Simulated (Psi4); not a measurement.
**U-wB97X-D/pcseg-1 (sweep point 6) run of NH2 (SMILES [NH2])**

Aim: the vertical ionisation energy of NH2 at U-wB97X-D/pcseg-1 (sweep point 6), from 2 runs. 

The calculation is run with Psi4 1.11.

### 1 The structure to begin with

The species is NH2 (3 atoms), meant as a doublet with charge 0. SMILES: `[NH2]`. The shape is that of a GFN2-xTB optimisation.

Bond lengths: N1–H2 1.014 Å, N1–H3 1.014 Å. Angles: H2–N1–H3 110.0°.

### 2 A single-point energy at U-wB97X-D/pcseg-1 (sweep point 6)

input.in

```
memory 1600 MB

molecule {
  0 2
  N      0.307180    -0.182210     0.151440
  H      0.155580     0.820260     0.174790
  H     -0.462760    -0.638040    -0.326220
  units angstrom
  symmetry c1
}

set globals {
  reference uks
  puream true
  scf_type pk
  dft_radial_points 99
  dft_spherical_points 590
  maxiter 150
}

energy("wb97x-d/pcseg-1")
```

Run with:

```
psi4 -n 1 input.in input.out
```

input.out:

```text
[...]
  Running in c1 symmetry.
[...]
  Nuclear repulsion =    7.623248640330202
[...]
  Multiplicity = 2
[...]
  Nalpha       = 5
  Nbeta        = 4
[...]
    Number of basis functions: 24
[...]
   @UKS iter   1:   -55.77262357947583   -4.93700e-01   1.60328e-02 DIIS/ADIIS
[...]
   @UKS iter   8:   -55.84377740860793   -4.39987e-09   3.35049e-07 DIIS
[...]
   @S^2 Observed:                7.528943746E-01
[...]
    Orbital Energies [Eh]
    ---------------------
    Alpha Occupied:
       1A    -14.453450     2A     -0.954523     3A     -0.575713
       4A     -0.400544     5A     -0.396811
    Alpha Virtual:
       6A      0.126094     7A      0.192246     8A      0.605294
       9A      0.651164    10A      0.703234    11A      0.734503
      12A      0.844538    13A      1.097442    14A      1.535933
      15A      1.625531    16A      1.722462    17A      2.051986
      18A      2.211158    19A      2.347202    20A      2.523460
      21A      2.622484    22A      2.872751    23A      3.281761
      24A      3.404791
[...]
  @UKS Final Energy:   -55.84377740860793
   => Energetics <=
    Nuclear Repulsion Energy =              7.6232486403302024
    One-Electron Energy =                 -90.3596275321064013
    Two-Electron Energy =                  32.1008595344563332
    DFT Exchange-Correlation Energy =      -5.2082121791561837
    Empirical Dispersion Energy =          -0.0000458721318878
    VV10 Nonlocal Energy =                  0.0000000000000000
    Total Energy =                        -55.8437774086079344
[...]
 Multipole Moments:
 ------------------------------------------------------------------------------------
     Multipole            Electronic (a.u.)      Nuclear  (a.u.)        Total (a.u.)
 ------------------------------------------------------------------------------------
 L = 1.  Multiply by 2.5417464519 to convert [e a0] to [Debye]
 Dipole X            :          0.1608166           -0.8411302           -0.6803135
 Dipole Y            :         -0.0859635            0.4500467            0.3640832
 Dipole Z            :          0.0000000            0.0000000            0.0000000
 Magnitude           :                                                    0.7716107
[...]
```

It took 4.5 s on 1 thread of Intel Xeon 6975P-C (Granite Rapids), shared host; peak memory 0.32 GiB.

### 3 The singlet cation, same level

h2n.inp

```
memory 1600 MB

molecule system {
  1 1
  N      0.307180    -0.182210     0.151440
  H      0.155580     0.820260     0.174790
  H     -0.462760    -0.638040    -0.326220
  symmetry c1
}

set reference rks
set puream true
set scf_type pk
set dft_radial_points 99
set dft_spherical_points 590

e, wfn = energy("wb97x-d/pcseg-1", return_wfn=True)
```

Run with:

```
psi4 h2n.inp h2n.out -n 1
```

h2n.out:

```text
[...]
  Running in c1 symmetry.
[...]
  Nuclear repulsion =    7.623248640330202
[...]
  Multiplicity = 1
[...]
  Nalpha       = 4
  Nbeta        = 4
[...]
    Number of basis functions: 24
[...]
   @RKS iter   1:   -55.36644109043218   -8.75180e-02   5.88806e-03 DIIS/ADIIS
[...]
   @RKS iter   6:   -55.38129382449636   -3.99143e-08   9.70638e-07 DIIS
[...]
    Orbital Energies [Eh]
    ---------------------
    Doubly Occupied:
       1A    -14.985004     2A     -1.381286     3A     -1.005774
       4A     -0.831566
[...]
  @RKS Final Energy:   -55.38129382449636
   => Energetics <=
    Nuclear Repulsion Energy =              7.6232486403302024
    One-Electron Energy =                 -86.1882848493538631
    Two-Electron Energy =                  28.1832542393914665
    DFT Exchange-Correlation Energy =      -4.9994659827322803
    Empirical Dispersion Energy =          -0.0000458721318878
    VV10 Nonlocal Energy =                  0.0000000000000000
    Total Energy =                        -55.3812938244963604
[...]
 Multipole Moments:
 ------------------------------------------------------------------------------------
     Multipole            Electronic (a.u.)      Nuclear  (a.u.)        Total (a.u.)
 ------------------------------------------------------------------------------------
 L = 1.  Multiply by 2.5417464519 to convert [e a0] to [Debye]
 Dipole X            :          0.0601730           -0.8411302           -0.7809572
 Dipole Y            :         -0.0321889            0.4500467            0.4178578
 Dipole Z            :          0.0000000            0.0000000            0.0000000
 Magnitude           :                                                    0.8857197
[...]
```

It took 2.8 s on 1 thread of Intel Xeon 6975P-C (Granite Rapids), shared host; peak memory 0.33 GiB.

### 4 Summary of results

At U-wB97X-D/pcseg-1 (sweep point 6):

| quantity | value |
| --- | --- |
| doublet NH2: total energy | -55.84378 Eh |
| doublet NH2: dipole moment | 1.96 D |
| doublet NH2: HOMO energy (highest over α and β) | -10.15 eV |
| doublet NH2: LUMO energy (lowest over α and β) | -0.63 eV |
| doublet NH2: dispersion energy | -0.12 kJ/mol |
| doublet NH2: ⟨S²⟩ | 0.753 |
| singlet cation: total energy | -55.38129 Eh |
| singlet cation: HOMO energy | -22.63 eV |
| singlet cation: LUMO energy | -14.12 eV |
| singlet cation: HOMO–LUMO gap | 8.50 eV |
| singlet cation: dispersion energy | -0.12 kJ/mol |
| vertical ionisation energy (to the singlet cation) | 12.585 eV |

What this shows: The vertical ionisation energy comes to 12.58 eV (1214 kJ/mol). Only the singlet of the ionised species was computed; a triplet could lie lower.
